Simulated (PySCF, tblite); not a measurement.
# CH3BO: diradical character

What do calculations give for the diradical character of CH3BO (`B[C]O`)?

Programs: tblite 0.8.0 and PySCF 2.14.0, with routines of our own; each step states its level. All values are computed. Atoms count from 0.

## 1. The starting structure

6 atoms, charge 0, high-spin multiplicity 3; geometry from: distance geometry.

## 2. Relaxing the molecule with GFN2-xTB, multiplicity 3

The job: settings as JSON, then the geometry in Å.

```
{"job": {"kind": "relax", "method": "GFN2-xTB"}, "charge": 0, "multiplicity": 3}
C     -0.490300    -0.594300     0.079300
O     -1.303400     0.431500     0.571100
B      0.991400    -0.056000    -0.102200
H     -2.057700    -0.034400     1.020500
H      1.087800     1.108200    -0.296800
H      1.772200    -0.855000    -0.498900
```

Started as:

```bash
OMP_NUM_THREADS=1 python exch_run.py task.json out
```

This one command runs all jobs of the session in turn.

Standard output:

```text
step      E/eV     max force
  0    -238.97262    4.186
  1    -239.33365    2.182
  2    -239.46458    1.249
  3    -239.50851    0.979
  4    -239.57554    0.557
  5    -239.58906    0.516
  6    -239.60197    0.352
  7    -239.60735    0.308
  8    -239.61659    0.374
  9    -239.62967    0.440
 10    -239.64728    0.486
 11    -239.66390    0.323
 12    -239.67213    0.228
 13    -239.67433    0.213
 14    -239.67810    0.224
 15    -239.68142    0.161
 16    -239.68328    0.112
 17    -239.68400    0.068
 18    -239.68429    0.053
 19    -239.68449    0.044
 20    -239.68463    0.026
 21    -239.68469    0.019
```

Step by step:

```csv
step,energy from step 0 (eV),largest force (eV/Å)
0,0.0000,4.1857
1,-0.3610,2.1819
2,-0.4920,1.2492
3,-0.5359,0.9794
4,-0.6029,0.5572
5,-0.6164,0.5161
6,-0.6293,0.3519
7,-0.6347,0.3080
8,-0.6440,0.3743
9,-0.6570,0.4396
10,-0.6747,0.4861
11,-0.6913,0.3227
12,-0.6995,0.2284
13,-0.7017,0.2126
14,-0.7055,0.2241
15,-0.7088,0.1613
16,-0.7107,0.1117
17,-0.7114,0.0685
18,-0.7117,0.0535
19,-0.7119,0.0443
20,-0.7120,0.0265
21,-0.7121,0.0191
```

Close pairs (by a distance rule), those that changed most:

```csv
bond,before (Å),after (Å),change (Å)
C0–B2,1.587,1.468,-0.119
C0–O1,1.398,1.318,-0.080
O1–H3,0.994,0.971,-0.023
B2–H5,1.186,1.172,-0.014
B2–H4,1.184,1.179,-0.005
```

The final coordinates are the input of the step that follows.

## 3. Relaxing the molecule at PBE0-D3(BJ)/def2-SVP, multiplicity 3

The job: settings as JSON, then the geometry in Å.

```
{"job": {"kind": "geom", "xc": "PBE0", "basis": "def2-SVP", "d3": "d3bj", "grid": 1, "mult": 3}, "charge": 0, "multiplicity": 3}
C     -0.378770    -0.287260     0.264832
O     -1.455218     0.371762     0.644552
B      0.978395    -0.027482    -0.230268
H     -2.183810    -0.211795     0.910872
H      1.353732     1.080764    -0.377458
H      1.691916    -0.922008    -0.482679
```

Standard output:

```text
step   0  E = -139.57977110  max force = 0.036410
step   1  E = -139.58254086  max force = 0.004448
step   2  E = -139.58278694  max force = 0.003463
step   3  E = -139.58286055  max force = 0.001047
step   4  E = -139.58286509  max force = 0.000187
optimisation converged
```

Run time: 8.8 s. Hardware: 1 thread of Arm Neoverse N1, shared host; peak memory 0.26 GiB.

Along the way:

```csv
step,energy from step 0 (eV),largest force component (eV/Å)
0,0.0000,1.8723
1,-0.0754,0.2287
2,-0.0821,0.1781
3,-0.0841,0.0538
4,-0.0842,0.0096
```

Close pairs (by a distance rule), those that changed most:

```csv
bond,before (Å),after (Å),change (Å)
B2–H5,1.172,1.206,+0.035
C0–B2,1.468,1.502,+0.034
B2–H4,1.179,1.213,+0.034
C0–O1,1.318,1.304,-0.014
O1–H3,0.971,0.968,-0.003
```

The next job starts from the end point, and lists it.

```csv
at the end point,value
point group (found at 0.08 Å tolerance),Cs
dipole moment (D),n/a
⟨S²⟩,2.004
```

## 4. Relaxing the molecule at PBE0-D3(BJ)/def2-SVP, multiplicity 1 (broken symmetry allowed)

The job: settings as JSON, then the geometry in Å.

```
{"job": {"kind": "geom", "xc": "PBE0", "basis": "def2-SVP", "d3": "d3bj", "grid": 1, "mult": 1, "from_first": true, "bs": true}, "charge": 0, "multiplicity": 1}
C     -0.406628    -0.364857     0.271291
O     -1.411285     0.386310     0.627773
B      0.972811    -0.045579    -0.228733
H     -2.168603    -0.148601     0.906630
H      1.286094     1.119605    -0.352016
H      1.733856    -0.942896    -0.495094
```

Standard output:

```text
step   0  E = -139.57198331  max force = 0.006642
step   1  E = -139.57206081  max force = 0.001417
step   2  E = -139.57207873  max force = 0.000423
step   3  E = -139.57208110  max force = 0.000238
optimisation converged
```

Run time: 7.1 s. Hardware: 1 thread of Arm Neoverse N1, shared host; peak memory 0.26 GiB.

The steps of the relaxation:

```csv
step,energy from step 0 (eV),largest force component (eV/Å)
0,0.0000,0.3415
1,-0.0021,0.0729
2,-0.0026,0.0218
3,-0.0027,0.0122
```

Close pairs (by a distance rule), those that changed most:

```csv
bond,before (Å),after (Å),change (Å)
C0–O1,1.304,1.297,-0.007
C0–B2,1.502,1.498,-0.004
B2–H4,1.213,1.215,+0.002
O1–H3,0.968,0.970,+0.001
B2–H5,1.206,1.206,-0.000
```

Final coordinates:

```csv
atom,x (Å),y (Å),z (Å)
C0,-0.4063,-0.3502,0.2710
O1,-1.4110,0.3890,0.6273
B2,0.9736,-0.0513,-0.2285
H3,-2.1684,-0.1489,0.9051
H4,1.2865,1.1164,-0.3517
H5,1.7318,-0.9511,-0.4934
```

```csv
at the end point,value
point group (found at 0.08 Å tolerance),Cs
dipole moment (D),n/a
⟨S²⟩,1.005
```

## 5. Diradical character: CASSCF and SC-NEVPT2/def2-TZVP (2,2), geometry of multiplicity 3

The job: settings as JSON, then the geometry in Å.

```
{"job": {"kind": "cas", "basis": "def2-TZVP", "active": "magnetic"}, "charge": 0, "high_spin_multiplicity": 3}
C     -0.406628    -0.364857     0.271291
O     -1.411285     0.386310     0.627773
B      0.972811    -0.045579    -0.228733
H     -2.168603    -0.148601     0.906630
H      1.286094     1.119605    -0.352016
H      1.733856    -0.942896    -0.495094
```

Level: CASSCF and SC-NEVPT2/def2-TZVP spin states, gas phase.

Standard output:

```text
start orbitals: natural orbitals of the high-spin HF determinant (converged)
active space: 2 electrons in 2 orbitals, 10 closed; orbitals optimised for multiplicities 3 1
macro   0  E = -139.0869531603  dE =  0.000e+00  |g| = 1.098e-01
macro   1  E = -139.0897039998  dE = -2.751e-03  |g| = 4.370e-02
macro   2  E = -139.0906564850  dE = -9.525e-04  |g| = 2.799e-02
macro   3  E = -139.0909003295  dE = -2.438e-04  |g| = 1.936e-02
macro   4  E = -139.0909996035  dE = -9.927e-05  |g| = 7.802e-03
macro   5  E = -139.0910082657  dE = -8.662e-06  |g| = 4.143e-03
macro   6  E = -139.0910098690  dE = -1.603e-06  |g| = 1.097e-03
macro   7  E = -139.0910101124  dE = -2.433e-07  |g| = 4.066e-04
macro   8  E = -139.0910101493  dE = -3.692e-08  |g| = 1.137e-04
CASSCF converged, mean energy = -139.0910101493
2S+1 = 3  root 0  E(CAS) = -139.10884262  E(NEVPT2) = -139.56077531  occupations 1.000 1.000
2S+1 = 1  root 0  E(CAS) = -139.07317768  E(NEVPT2) = -139.53058377  occupations 1.001 0.999
2S+1 = 1  root 1  E(CAS) = -139.02234005  E(NEVPT2) = -139.51966936  occupations 1.588 0.412
2S+1 = 1  root 2  E(CAS) = -138.97824546  E(NEVPT2) = -139.49333872  occupations 1.588 0.412
D(spin-spin) = 0.4189 cm-1, E/D = 0.037
D(spin-orbit) = 0.0709 cm-1, D(total) = 0.4774 cm-1, E/D = 0.041
```

Run time: 3.6 s. Hardware: 1 thread of Arm Neoverse N1, shared host; peak memory 0.29 GiB.

In short:

```csv
quantity,value
J (CASSCF),3914 cm⁻¹
J (NEVPT2),3313 cm⁻¹
low less high spin (NEVPT2),18.9 kcal/mol
diradical index y0,1.00
zero-field D,0.477 cm⁻¹
```

Mulliken spin populations of the high-spin state:

```csv
atom,value (e)
C0,1.47
O1,0.10
B2,0.40
H3,0.00
H4,0.02
H5,0.00
```

The fields below are evaluated on a grid from the run's orbitals.

The spin density lies nearest to C0 67 %; B2 17 %; O1 8 %.

## 6. Diradical character: CASSCF and SC-NEVPT2/def2-TZVP (2,2), geometry of multiplicity 3

The job: settings as JSON, then the geometry in Å.

```
{"job": {"kind": "cas", "basis": "def2-TZVP", "active": "natural", "max": 8, "thr": 0.006, "orbitals": "low"}, "charge": 0, "high_spin_multiplicity": 3}
C     -0.406628    -0.364857     0.271291
O     -1.411285     0.386310     0.627773
B      0.972811    -0.045579    -0.228733
H     -2.168603    -0.148601     0.906630
H      1.286094     1.119605    -0.352016
H      1.733856    -0.942896    -0.495094
```

Level: CASSCF and SC-NEVPT2/def2-TZVP spin states, gas phase.

Standard output:

```text
start orbitals: natural orbitals of the high-spin HF determinant (converged)
active space: 2 electrons in 2 orbitals, 10 closed; orbitals optimised for multiplicities 1
macro   0  E = -139.0620991262  dE =  0.000e+00  |g| = 2.185e-01
macro   1  E = -139.0720855581  dE = -9.986e-03  |g| = 7.070e-02
macro   2  E = -139.0740778249  dE = -1.992e-03  |g| = 4.769e-02
macro   3  E = -139.0749949377  dE = -9.171e-04  |g| = 3.335e-02
macro   4  E = -139.0752562573  dE = -2.613e-04  |g| = 1.769e-02
macro   5  E = -139.0752992496  dE = -4.299e-05  |g| = 6.770e-03
macro   6  E = -139.0753054644  dE = -6.215e-06  |g| = 2.202e-03
macro   7  E = -139.0753064515  dE = -9.872e-07  |g| = 6.914e-04
macro   8  E = -139.0753065602  dE = -1.087e-07  |g| = 2.112e-04
macro   9  E = -139.0753065698  dE = -9.538e-09  |g| = 6.984e-05
CASSCF converged, mean energy = -139.0753065698
2S+1 = 3  root 0  E(CAS) = -139.10300869  E(NEVPT2) = -139.55967170  occupations 1.000 1.000
2S+1 = 1  root 0  E(CAS) = -139.07530657  E(NEVPT2) = -139.53336619  occupations 1.001 0.999
2S+1 = 1  root 1  E(CAS) = -139.00936427  E(NEVPT2) = -139.51753995  occupations 1.810 0.190
2S+1 = 1  root 2  E(CAS) = -138.96217244  E(NEVPT2) = -139.50808325  occupations 1.810 0.190
D(spin-spin) = 0.3475 cm-1, E/D = 0.019
D(spin-orbit) = 0.0812 cm-1, D(total) = 0.4110 cm-1, E/D = 0.030
```

Wall time 2.2 s (1 thread of Arm Neoverse N1, shared host); peak memory 0.29 GiB.

J and the spin gap of this run are not to be taken as properties: the orbitals were optimised for multiplicity 1 alone, so the other state lies too high.

## 7. Diradical character: HF/def2-TZVP, geometry of multiplicity 3

The job: settings as JSON, then the geometry in Å.

```
{"job": {"kind": "bs", "xc": "HF", "basis": "def2-TZVP", "rks": true, "grid": 1}, "charge": 0, "high_spin_multiplicity": 3}
C     -0.406628    -0.364857     0.271291
O     -1.411285     0.386310     0.627773
B      0.972811    -0.045579    -0.228733
H     -2.168603    -0.148601     0.906630
H      1.286094     1.119605    -0.352016
H      1.733856    -0.942896    -0.495094
```

Level: HF/def2-TZVP high-spin, broken-symmetry and restricted single points, gas phase.

Standard output:

```text
high-spin state, multiplicity 3
final grid: 49744 points
cycle   1  E = -139.0331697588  dE =  2.810e-01  |g| = 3.267e-01  |ddm| = 1.269e+00
cycle   2  E = -139.0977023774  dE = -6.453e-02  |g| = 1.471e-01  |ddm| = 3.725e-01
cycle   3  E = -139.1103355862  dE = -1.263e-02  |g| = 6.040e-02  |ddm| = 9.967e-02
cycle   4  E = -139.1146609196  dE = -4.325e-03  |g| = 2.581e-02  |ddm| = 7.865e-02
cycle   5  E = -139.1160320434  dE = -1.371e-03  |g| = 1.579e-02  |ddm| = 4.076e-02
cycle   6  E = -139.1167360434  dE = -7.040e-04  |g| = 7.655e-03  |ddm| = 3.471e-02
cycle   7  E = -139.1169577845  dE = -2.217e-04  |g| = 2.994e-03  |ddm| = 2.473e-02
cycle   8  E = -139.1169870951  dE = -2.931e-05  |g| = 9.319e-04  |ddm| = 1.011e-02
cycle   9  E = -139.1169895584  dE = -2.463e-06  |g| = 3.107e-04  |ddm| = 2.933e-03
cycle  10  E = -139.1169898023  dE = -2.439e-07  |g| = 1.134e-04  |ddm| = 9.459e-04
cycle  11  E = -139.1169898307  dE = -2.842e-08  |g| = 3.996e-05  |ddm| = 3.159e-04
cycle  12  E = -139.1169898341  dE = -3.388e-09  |g| = 1.309e-05  |ddm| = 1.020e-04
converged SCF energy = -139.1169898341

broken-symmetry state, M_S = 0, start: spins of the second site flipped
final grid: 22960 points
cycle   1  E = -139.0960190121  dE = -9.066e-03  |g| = 3.740e-02  |ddm| = 8.184e-02
cycle   2  E = -139.0974421894  dE = -1.423e-03  |g| = 1.660e-02  |ddm| = 3.967e-02
cycle   3  E = -139.0979785291  dE = -5.363e-04  |g| = 8.859e-03  |ddm| = 3.149e-02
cycle   4  E = -139.0981050506  dE = -1.265e-04  |g| = 5.495e-03  |ddm| = 1.183e-02
cycle   5  E = -139.0982175550  dE = -1.125e-04  |g| = 2.294e-03  |ddm| = 1.817e-02
cycle   6  E = -139.0982318928  dE = -1.434e-05  |g| = 1.100e-03  |ddm| = 5.641e-03
cycle   7  E = -139.0982356948  dE = -3.802e-06  |g| = 2.971e-04  |ddm| = 3.814e-03
cycle   8  E = -139.0982359175  dE = -2.226e-07  |g| = 9.055e-05  |ddm| = 8.722e-04
cycle   9  E = -139.0982359366  dE = -1.918e-08  |g| = 3.713e-05  |ddm| = 2.175e-04
cycle  10  E = -139.0982359406  dE = -3.938e-09  |g| = 2.163e-05  |ddm| = 9.241e-05
converged SCF energy = -139.0982359406

<S^2> high spin = 2.0122, broken symmetry = 1.0150
E(HS) - E(BS) = -4116.00 cm-1
J_noodleman = 4116.00 cm-1
J_unprojected = 2058.00 cm-1
J_yamaguchi = 4127.56 cm-1

restricted closed-shell singlet
final grid: 22960 points
cycle   1  E = -139.0426775815  dE = -2.194e-02  |g| = 7.678e-02  |ddm| = 3.572e-01
cycle   2  E = -139.0442411975  dE = -1.564e-03  |g| = 3.184e-02  |ddm| = 8.860e-02
cycle   3  E = -139.0445115057  dE = -2.703e-04  |g| = 1.077e-02  |ddm| = 4.833e-02
cycle   4  E = -139.0445821928  dE = -7.069e-05  |g| = 5.523e-03  |ddm| = 3.149e-02
cycle   5  E = -139.0445984426  dE = -1.625e-05  |g| = 1.265e-03  |ddm| = 1.972e-02
cycle   6  E = -139.0445998572  dE = -1.415e-06  |g| = 4.298e-04  |ddm| = 5.891e-03
cycle   7  E = -139.0446000284  dE = -1.712e-07  |g| = 1.329e-04  |ddm| = 1.408e-03
cycle   8  E = -139.0446000493  dE = -2.086e-08  |g| = 4.215e-05  |ddm| = 4.872e-04
cycle   9  E = -139.0446000539  dE = -4.593e-09  |g| = 3.394e-05  |ddm| = 1.621e-04
converged SCF energy = -139.0446000539
```

Wall time 1.9 s (1 thread of Arm Neoverse N1, shared host); peak memory 0.29 GiB.

From this job:

```csv
quantity,value
J (Yamaguchi),4128 cm⁻¹
"low less high spin, projected",23.7 kcal/mol
closed shell less high spin (no spin gap: the broken-symmetry state lies far lower),45.4 kcal/mol
```

## 8. Diradical character: BP86/def2-TZVP, geometry of multiplicity 3

The job: settings as JSON, then the geometry in Å.

```
{"job": {"kind": "bs", "xc": "BP86", "basis": "def2-TZVP", "rks": true, "grid": 1}, "charge": 0, "high_spin_multiplicity": 3}
C     -0.406628    -0.364857     0.271291
O     -1.411285     0.386310     0.627773
B      0.972811    -0.045579    -0.228733
H     -2.168603    -0.148601     0.906630
H      1.286094     1.119605    -0.352016
H      1.733856    -0.942896    -0.495094
```

Level: BP86/def2-TZVP high-spin, broken-symmetry and restricted single points, gas phase.

Standard output:

```text
high-spin state, multiplicity 3
final grid: 22960 points
cycle   1  E = -139.8959931703  dE = -2.424e-02  |g| = 1.366e-01  |ddm| = 3.187e-01
cycle   2  E = -139.8667579238  dE =  2.924e-02  |g| = 3.113e-01  |ddm| = 2.742e-01
cycle   3  E = -139.9050145666  dE = -3.826e-02  |g| = 2.387e-02  |ddm| = 1.551e-01
cycle   4  E = -139.9053676088  dE = -3.530e-04  |g| = 7.373e-03  |ddm| = 3.067e-02
cycle   5  E = -139.9053989053  dE = -3.130e-05  |g| = 2.459e-03  |ddm| = 7.531e-03
cycle   6  E = -139.9054016549  dE = -2.750e-06  |g| = 8.300e-04  |ddm| = 2.341e-03
cycle   7  E = -139.9054017598  dE = -1.049e-07  |g| = 4.569e-04  |ddm| = 9.904e-04
cycle   8  E = -139.9054019754  dE = -2.156e-07  |g| = 5.428e-05  |ddm| = 4.192e-04
cycle   9  E = -139.9054019416  dE =  3.374e-08  |g| = 1.368e-05  |ddm| = 5.104e-05
cycle  10  E = -139.9054019418  dE = -1.424e-10  |g| = 3.735e-06  |ddm| = 1.798e-05
converged SCF energy = -139.9054019418

broken-symmetry state, M_S = 0, start: spins of the second site flipped
final grid: 22960 points
cycle   1  E = -139.8967033241  dE = -2.798e-03  |g| = 2.222e-02  |ddm| = 8.037e-02
cycle   2  E = -139.8958464260  dE =  8.569e-04  |g| = 5.213e-02  |ddm| = 4.378e-02
cycle   3  E = -139.8969661054  dE = -1.120e-03  |g| = 3.109e-03  |ddm| = 2.757e-02
cycle   4  E = -139.8969642275  dE =  1.878e-06  |g| = 3.858e-03  |ddm| = 5.520e-03
cycle   5  E = -139.8969728069  dE = -8.579e-06  |g| = 9.052e-04  |ddm| = 3.336e-03
cycle   6  E = -139.8969732627  dE = -4.557e-07  |g| = 1.613e-04  |ddm| = 8.158e-04
cycle   7  E = -139.8969732818  dE = -1.911e-08  |g| = 6.395e-05  |ddm| = 2.417e-04
cycle   8  E = -139.8969732860  dE = -4.204e-09  |g| = 2.678e-05  |ddm| = 1.279e-04
converged SCF energy = -139.8969732860

<S^2> high spin = 2.0038, broken symmetry = 1.0043
E(HS) - E(BS) = -1849.88 cm-1
J_noodleman = 1849.88 cm-1
J_unprojected = 924.94 cm-1
J_yamaguchi = 1850.66 cm-1

restricted closed-shell singlet
final grid: 22960 points
cycle   1  E = -139.5458868437  dE =  2.762e-01  |g| = 9.418e-01  |ddm| = 1.626e+00
cycle   2  E = -137.2953506228  dE =  2.251e+00  |g| = 2.576e+00  |ddm| = 2.149e+00
cycle   3  E = -139.7500609821  dE = -2.455e+00  |g| = 6.347e-01  |ddm| = 1.843e+00
cycle   4  E = -139.8231471451  dE = -7.309e-02  |g| = 4.335e-01  |ddm| = 1.759e+00
cycle   5  E = -139.8446358548  dE = -2.149e-02  |g| = 2.242e-01  |ddm| = 2.803e-01
cycle   6  E = -139.8168939600  dE =  2.774e-02  |g| = 2.989e-01  |ddm| = 1.666e+00
cycle   7  E = -139.8241861914  dE = -7.292e-03  |g| = 2.584e-01  |ddm| = 6.879e-02
cycle   8  E = -139.8220395764  dE =  2.147e-03  |g| = 3.402e-01  |ddm| = 1.659e+00
cycle   9  E = -139.8234818573  dE = -1.442e-03  |g| = 3.330e-01  |ddm| = 1.552e-02
cycle  10  E = -139.8146767880  dE =  8.805e-03  |g| = 3.659e-01  |ddm| = 3.255e-02
cycle  11  E = -139.8260797605  dE = -1.140e-02  |g| = 2.492e-01  |ddm| = 1.656e+00
cycle  12  E = -139.8199255263  dE =  6.154e-03  |g| = 2.894e-01  |ddm| = 6.536e-02
cycle  13  E = -139.8232430970  dE = -3.318e-03  |g| = 2.668e-01  |ddm| = 1.167e-01
cycle  14  E = -139.7817416175  dE =  4.150e-02  |g| = 4.824e-01  |ddm| = 1.640e+00
cycle  15  E = -139.7831606754  dE = -1.419e-03  |g| = 4.762e-01  |ddm| = 1.237e-02
cycle  16  E = -139.8121547586  dE = -2.899e-02  |g| = 3.818e-01  |ddm| = 8.501e-02
cycle  17  E = -139.8142042946  dE = -2.050e-03  |g| = 3.733e-01  |ddm| = 2.091e-02
cycle  18  E = -139.8391420342  dE = -2.494e-02  |g| = 2.620e-01  |ddm| = 1.336e-01
cycle  19  E = -139.8413314840  dE = -2.189e-03  |g| = 2.502e-01  |ddm| = 2.791e-01
cycle  20  E = -139.8138615613  dE =  2.747e-02  |g| = 3.272e-01  |ddm| = 1.644e+00
cycle  21  E = -139.8147105318  dE = -8.490e-04  |g| = 3.224e-01  |ddm| = 7.969e-03
cycle  22  E = -139.8164922850  dE = -1.782e-03  |g| = 3.127e-01  |ddm| = 6.546e-02
cycle  23  E = -139.8315845037  dE = -1.509e-02  |g| = 2.925e-01  |ddm| = 1.650e+00
cycle  24  E = -139.8387124713  dE = -7.128e-03  |g| = 2.580e-01  |ddm| = 3.087e-02
cycle  25  E = -139.8314316718  dE =  7.281e-03  |g| = 2.971e-01  |ddm| = 3.003e-02
cycle  26  E = -139.7869271255  dE =  4.450e-02  |g| = 4.648e-01  |ddm| = 1.303e-01
cycle  27  E = -139.8371063553  dE = -5.018e-02  |g| = 2.711e-01  |ddm| = 1.629e-01
cycle  28  E = -139.8328788788  dE =  4.227e-03  |g| = 2.891e-01  |ddm| = 4.263e-02
cycle  29  E = -139.8105776854  dE =  2.230e-02  |g| = 3.444e-01  |ddm| = 1.651e+00
cycle  30  E = -139.8111663166  dE = -5.886e-04  |g| = 3.410e-01  |ddm| = 8.171e-03
cycle  31  E = -139.8119792429  dE = -8.129e-04  |g| = 3.372e-01  |ddm| = 3.595e-02
cycle  32  E = -139.8296782121  dE = -1.770e-02  |g| = 3.038e-01  |ddm| = 1.648e+00
cycle  33  E = -139.8270379131  dE =  2.640e-03  |g| = 3.160e-01  |ddm| = 2.730e-02
cycle  34  E = -139.8309030890  dE = -3.865e-03  |g| = 2.990e-01  |ddm| = 2.609e-02
cycle  35  E = -139.8268699563  dE =  4.033e-03  |g| = 3.152e-01  |ddm| = 2.603e-02
SCF not converged, last energy = -139.8268699563
restart with level shift 0.3
final grid: 22960 points
cycle   1  E = -139.8379401757  dE = -1.587e-02  |g| = 1.554e-01  |ddm| = 3.657e-01
cycle   2  E = -139.8387420146  dE = -8.018e-04  |g| = 1.556e-01  |ddm| = 1.718e-01
cycle   3  E = -139.8426858630  dE = -3.944e-03  |g| = 3.619e-02  |ddm| = 8.575e-02
cycle   4  E = -139.8430398942  dE = -3.540e-04  |g| = 6.230e-03  |ddm| = 5.460e-02
cycle   5  E = -139.8430608061  dE = -2.091e-05  |g| = 2.150e-03  |ddm| = 3.093e-02
cycle   6  E = -139.8430646679  dE = -3.862e-06  |g| = 1.015e-03  |ddm| = 1.901e-02
cycle   7  E = -139.8430659737  dE = -1.306e-06  |g| = 5.917e-04  |ddm| = 1.101e-02
cycle   8  E = -139.8430667164  dE = -7.428e-07  |g| = 4.814e-04  |ddm| = 6.472e-03
cycle   9  E = -139.8430673914  dE = -6.750e-07  |g| = 4.627e-04  |ddm| = 3.874e-03
cycle  10  E = -139.8430682179  dE = -8.265e-07  |g| = 5.976e-04  |ddm| = 2.585e-03
...
cycle  60  E = -139.8632137066  dE =  3.796e-05  |g| = 2.815e-02  |ddm| = 2.708e-03
cycle  61  E = -139.8631562416  dE =  5.746e-05  |g| = 3.066e-02  |ddm| = 3.128e-03
cycle  62  E = -139.8630985751  dE =  5.767e-05  |g| = 3.289e-02  |ddm| = 3.455e-03
cycle  63  E = -139.8633852268  dE = -2.867e-04  |g| = 1.440e-02  |ddm| = 1.612e-02
cycle  64  E = -139.8634794518  dE = -9.423e-05  |g| = 8.136e-03  |ddm| = 1.121e-02
cycle  65  E = -139.8635323402  dE = -5.289e-05  |g| = 5.876e-03  |ddm| = 9.829e-03
cycle  66  E = -139.8635700619  dE = -3.772e-05  |g| = 5.520e-03  |ddm| = 8.682e-03
cycle  67  E = -139.8635978007  dE = -2.774e-05  |g| = 6.373e-03  |ddm| = 7.621e-03
cycle  68  E = -139.8636244552  dE = -2.665e-05  |g| = 6.830e-03  |ddm| = 7.101e-03
cycle  69  E = -139.8636635548  dE = -3.910e-05  |g| = 4.938e-03  |ddm| = 8.147e-03
cycle  70  E = -139.8636547251  dE =  8.830e-06  |g| = 1.098e-02  |ddm| = 7.149e-03
SCF not converged, last energy = -139.8636547251
```

It took 36 s on 1 thread of Arm Neoverse N1, shared host; peak memory 0.31 GiB.

The closed-shell SCF did not converge, so its energy is left aside; the high-spin and broken-symmetry states did.

In short:

```csv
quantity,value
J (Yamaguchi),1851 cm⁻¹
"low less high spin, projected",10.6 kcal/mol
```

(Part 1 of 3 ends here.)
